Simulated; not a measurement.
Zinc-blende AgI (metastable phase), treated with r²SCAN (plane waves, PAW).

Settings: plane-wave cutoff 600 eV, 10×10×10 k mesh, finite displacements, no spin polarisation, scalar-relativistic PAW data made under PBE.

The cell has the measured lattice: a = b = c = 6.4990 Å, α = β = γ = 90.00°.

Q: Estimate the LO(Γ) frequency, dielectric constant ε0 (ions relaxed) and Born effective charge (magnitude) that the calculation returns.

A: 
LO(Γ) frequency: 122 cm⁻¹
dielectric constant ε0 (ions relaxed): 6.30
Born effective charge (magnitude): 1.19 e

Note: the cell isn't this level's own, so it is under some stress, which shifts stiffness and frequencies.

Spin–orbit coupling is not included.

The result took around 26 core-minutes (rough).
